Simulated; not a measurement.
C2H3NS (`C1=NCS1`). The species carries charge 0 and has multiplicity 1.

Z-matrix (Å, degrees):
```
C
N 1 1.452
S 1 1.852 2 92.5
H 1 1.090 2 113.5 3 115.8
H 1 1.090 2 113.5 3 -115.8
C 2 1.278 1 95.4 3 -0.0
H 6 1.087 2 127.5 1 180.0
```

What are the harmonic wavenumbers in cm⁻¹ at PBE0-D4/def2-TZVP (finite differences of forces, unscaled)? (Estimate.)

Computed: 402, 612, 724, 848, 884, 949, 1034, 1110, 1183, 1272, 1441, 1629, 3096, 3165, 3183.

Is this a minimum?

Yes, all 15 modes are real.

Give the ideal-gas thermochemistry at 298.15 K and 1 bar (rigid rotor, harmonic oscillator; point group Cs, symmetry number 1).

Zero-point energy 128.8 kJ/mol; H(298) − E = 140.9 kJ/mol; entropy 272.3 J/(mol·K), of which translation 162.4, rotation 100.2, vibration 9.8; G(298) − E = 59.7 kJ/mol.

Wall times of runs on this molecule (7 atoms): PBE0-D4/def2-TZVP relaxation, 17 s; PBE0-D4/def2-TZVP vibrational analysis, 71 s. They ran on 2 threads of Arm Neoverse V2. The hosts were shared, so the times are rough. The program was a development build.
